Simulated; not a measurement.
# H₂S (singlet): trial inputs and their diagnosis at angle H2–S1–H3 = 91.5°

2 inputs are run for H₂S (singlet) as typed; the log has to tell whether the result can be used and what must change.

The runs use an electronic-structure code, Gaussian basis; the settings change from run to run.

14 further runs of the same task are left out: 11 that didn't finish, 3 set aside as unsound or not needed. Runs told in other sessions of the task aren't counted.

## (1) The system

The geometry derives from a PBE0/def2-TZVP stationary point (not a proven minimum). One angle is set to the value named; bond lengths are kept.

3 atoms, charge 0, spin multiplicity 1.

Atoms are counted from 1 here; the program's logs count them from 0.

Bond lengths: S1–H2 1.341 Å, S1–H3 1.341 Å. Angles: H2–S1–H3 91.5°.

## (2) Attempt 1

The input, in.yaml:

```yaml
crystal:
  periodic: [false, false, false]
  atoms:
    - {symbol: S, position_ang: [0.000000, -0.055357, 0.000000]}
    - {symbol: H, position_ang: [0.000000, 0.880517, -0.960699]}
    - {symbol: H, position_ang: [0.000000, 0.880514, 0.960701]}
basis:
  gaussian: {orbitals: cc-pVTZ-DK}
magnetization: {spin_polarized: false}
hamiltonian: {pseudopotentials: {relativity: scalar}}
correlation: {method: fic_mrcisd_q, electrons: valence, diis_vectors: 4}
accuracy: high
```

The run is started by

```bash
$ dft run in.yaml --threads 1 --pin off --events-out ev --progress --plain --max-ram 2393MiB
```

The log of the run:

```text
Error: "diis_vectors" apply only to coupled cluster; leave them out
```

It took 0.03 s on 1 thread of INTEL XEON PLATINUM 8581C at 2.10GHz, shared host.

**Diagnosis.** The run was refused. It says: «"diis_vectors" apply only to coupled cluster».

## (3) Attempt 2

The input, in.yaml:

```yaml
crystal:
  periodic: [false, false, false]
  atoms:
    - {symbol: S, position_ang: [0.000000, -0.055357, 0.000000]}
    - {symbol: H, position_ang: [0.000000, 0.880517, -0.960699]}
    - {symbol: H, position_ang: [0.000000, 0.880514, 0.960701]}
basis:
  gaussian: {orbitals: cc-pVDZ}
hamiltonian: {xc: r2scan}
correlation: {active_space: {window: {electrons: 2, orbitals: 2}}}
scf: {lower_state_search: light}
```

Same command.

The log of the run:

```text
Error: invalid value for `correlation.active_space`: it starts from restricted Hartree–Fock orbitals; set hamiltonian.xc: hf without magnetization.spin_polarized
```

Run time: 0.03 s. Hardware: 1 thread of INTEL XEON PLATINUM 8581C at 2.10GHz, shared host.

Diagnosis: The run was refused. An active space is asked on a functional's orbitals. To mend it, start from Hartree-Fock.

## (4) How the runs ended

| attempt | level | ended | cause | time |
| --- | --- | --- | --- | --- |
| 1 | 'fic_mrcisd_q'/cc-pVTZ-DK | refused | "diis_vectors" apply only to coupled cluster | 0.03 s |
| 2 | CASSCF(2,2)/cc-pVDZ | refused | an active space is asked on a functional's orbitals | 0.03 s |

2 refused.

Hardware used for the timed runs behind this: one thread of Intel Xeon Platinum 8581C. The machines were shared with other jobs. The program was a development build.
